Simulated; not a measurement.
Input file for the program: U-r2SCAN/cc-pVTZ on CH4 (SMILES C), a point of a bond scan (R = 1.470 Å).

Input:
```yaml
crystal:
  periodic: [false, false, false]
  atoms:
    - {symbol: C, position_ang: [0.00000000, 0.00000000, 0.00000000]}
    - {symbol: H, position_ang: [-0.95853055, -0.36910848, -1.05218000]}
    - {symbol: H, position_ang: [0.12630460, 1.08176828, 0.01282702]}
    - {symbol: H, position_ang: [-0.37572555, -0.33314761, 0.96653142]}
    - {symbol: H, position_ang: [0.95944358, -0.47520698, -0.19996584]}
basis:
  gaussian:
    orbitals: cc-pVTZ
hamiltonian:
  xc: {name: r2SCAN}
magnetization: {spin_polarized: true, initial_magnetization: 0}
```

The log:

```
WARN dft: RAYON_NUM_THREADS=2 ignored (pool sized by the plan → 2); use --threads N
Functional definition: r2SCAN
integrals: 0.01 GiB planned
404 factors; their error is unknown
mean field: 0.21 GiB planned
mean field evaluation 1: about -1094.9281 eV, gradient 3.5e1 eV
mean field evaluation 2: about -1089.2714 eV, gradient 4.3e1 eV
mean field evaluation 4: about -1100.7849 eV, gradient 5.0e-1 eV
mean field evaluation 8: about -1100.7787 eV, gradient 2.0e-1 eV
mean field -1100.77876936 eV, -40.4528736394 hartree, gradient 1.6e-5 eV, S^2 0.000000; 0 other end points of the search recorded, 0 dependent functions left out
reference -1100.77877846 eV, -40.4528739736 hartree; 5, 5 occupied and 81, 81 virtual orbitals, 404 factors
Total energy: -1100.77877846 eV, -40.4528739736 hartree
```

The calculation finished and met its thresholds.

Cost: around 0.9 core-seconds (rough).
